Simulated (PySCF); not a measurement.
Choosing a molecule for a target property.

Each SMILES stands for a single optimised conformer of the isolated species, non-relativistic unless stated. Electronic properties by PySCF.

The conformers computed, where there is a choice (atom-mapped SMILES and torsion angles):
- `[NH2:1][SiH2:2][SiH3:3]`: H–N1–Si2–Si3 173°, H–N1–Si2–Si3 -49°
- `[NH2:1][c:2]1[cH:3][s:4][n:5][c:6]1[F:7]`: H–N1–C2–C3 162°, H–N1–C2–C3 24°
- `[CH2:1]=[C:2]=[C:3]([CH3:4])[CH:5]([Cl:6])[Cl:7]`: C2–C3–C5–Cl6 -118°
- `[O:1]=[CH:2][c:3]1[cH:4][p:5][cH:6][cH:7][n:8]1`: O1–C2–C3–C4 0°
- `[CH3:1][c:2]1[n:3][n:4][c:5]([CH:6]=[O:7])[n:8]1[CH3:9]`: N4–C5–C6–O7 180°

Question: Wanted: HOMO–LUMO gap between 5 eV and 5.7 eV (B3LYP/def2-SVPD) and HOMO energy above -7 eV (B3LYP/def2-SVPD), at GFN2-xTB geometries. Which candidate meets both?
A. `CCl` (CH3Cl)
B. `CP(C)C#P` (C3H6P2)
C. `[SiH3]C1C=C1` (C3H6Si)
D. `N[SiH2][SiH3]` (H7NSi2)
E. `Nc1c(nsc1)F` (C3H3FN2S)

Answer: E. Computed values:
```csv
species,HOMO–LUMO gap,HOMO energy
CP(C)C#P (C3H6P2),4.72 eV,-6.43 eV
Nc1c(nsc1)F (C3H3FN2S),5.21 eV,-6.29 eV
[SiH3]C1C=C1 (C3H6Si),6.12 eV,-6.72 eV
N[SiH2][SiH3] (H7NSi2),6.69 eV,-7.15 eV
CCl (CH3Cl),8.37 eV,-8.27 eV
```

Question: Wanted: lowest singlet excitation between 5 eV and 5.5 eV (TDDFT B3LYP/def2-SVPD) and dipole moment below 4.3 D (B3LYP/def2-SVPD), at GFN2-xTB geometries. Which candidate meets both?
A. `CP(C)C#P` (C3H6P2)
B. `C=C=C(C)C(Cl)Cl` (C5H6Cl2)
C. `CCl` (CH3Cl)
D. `NC1=CSN=C1F` (C3H3FN2S)
E. `c1(C=O)nnc(n1C)C` (C5H7N3O)
F. `O=Cc1cpccn1` (C5H4NOP)
G. `N[SiH2][SiH3]` (H7NSi2)

Answer: B. Computed values:
```csv
species,lowest singlet excitation,dipole moment
O=Cc1cpccn1 (C5H4NOP),3.26 eV,3.25 D
CP(C)C#P (C3H6P2),3.52 eV,1.57 D
c1(C=O)nnc(n1C)C (C5H7N3O),3.74 eV,4.55 D
NC1=CSN=C1F (C3H3FN2S),4.81 eV,3.95 D
C=C=C(C)C(Cl)Cl (C5H6Cl2),5.47 eV,2.27 D
N[SiH2][SiH3] (H7NSi2),5.60 eV,1.23 D
CCl (CH3Cl),7.16 eV,1.95 D
```

Question: Wanted: electronic spatial extent ⟨r²⟩ about the centre of nuclear charge above 1100 bohr² (B3LYP/def2-SVPD) and lowest triplet excitation (Tamm–Dancoff) above 3.4 eV (TDA B3LYP/def2-SVPD), at GFN2-xTB geometries. Which candidate meets both?
A. `n1nc(n(C)c1C)C=O` (C5H7N3O)
B. `[SiH3]C1C=C1` (C3H6Si)
C. `N[SiH2][SiH3]` (H7NSi2)
D. `Nc1csnc1F` (C3H3FN2S)
E. `C=C=C(C)C(Cl)Cl` (C5H6Cl2)
F. `O=Cc1cpccn1` (C5H4NOP)
G. `CCl` (CH3Cl)

Answer: E. Computed values:
```
                   species  electronic spatial extent ⟨r²⟩ about the centre of nuclear charge  lowest triplet excitation (Tamm–Dancoff)
               CCl (CH3Cl)                                                          131 bohr²                                   6.53 eV
     [SiH3]C1C=C1 (C3H6Si)                                                          414 bohr²                                   3.71 eV
    N[SiH2][SiH3] (H7NSi2)                                                          466 bohr²                                   5.29 eV
      Nc1csnc1F (C3H3FN2S)                                                          778 bohr²                                   3.45 eV
     O=Cc1cpccn1 (C5H4NOP)                                                         1082 bohr²                                   2.82 eV
n1nc(n(C)c1C)C=O (C5H7N3O)                                                         1137 bohr²                                   3.28 eV
 C=C=C(C)C(Cl)Cl (C5H6Cl2)                                                         1228 bohr²                                   4.43 eV
```

Question: Wanted: smallest rotational constant between 2 GHz and 3.2 GHz (GFN2-xTB) and static isotropic polarisability above 40 au (B3LYP/def2-SVPD), at GFN2-xTB geometries. Which candidate meets both?
A. `C(C(Cl)Cl)(C)=C=C` (C5H6Cl2)
B. `N[SiH2][SiH3]` (H7NSi2)
C. `[SiH3]C1C=C1` (C3H6Si)
D. `CCl` (CH3Cl)

Answer: B. Computed values:
```csv
species,smallest rotational constant,static isotropic polarisability
C(C(Cl)Cl)(C)=C=C (C5H6Cl2),1.013 GHz,94.3 au
N[SiH2][SiH3] (H7NSi2),2.982 GHz,67.0 au
[SiH3]C1C=C1 (C3H6Si),3.431 GHz,60.6 au
CCl (CH3Cl),13.409 GHz,29.2 au
```

Timing: 8 timed runs behind this (TDDFT B3LYP/def2-SVPD; inputs of 5 to 16 atoms) took 1.8 to 50 s of wall time each (median 27 s), on one thread of various Arm Neoverse processors (where recorded). Some hosts were shared with other jobs, which can slow a run.
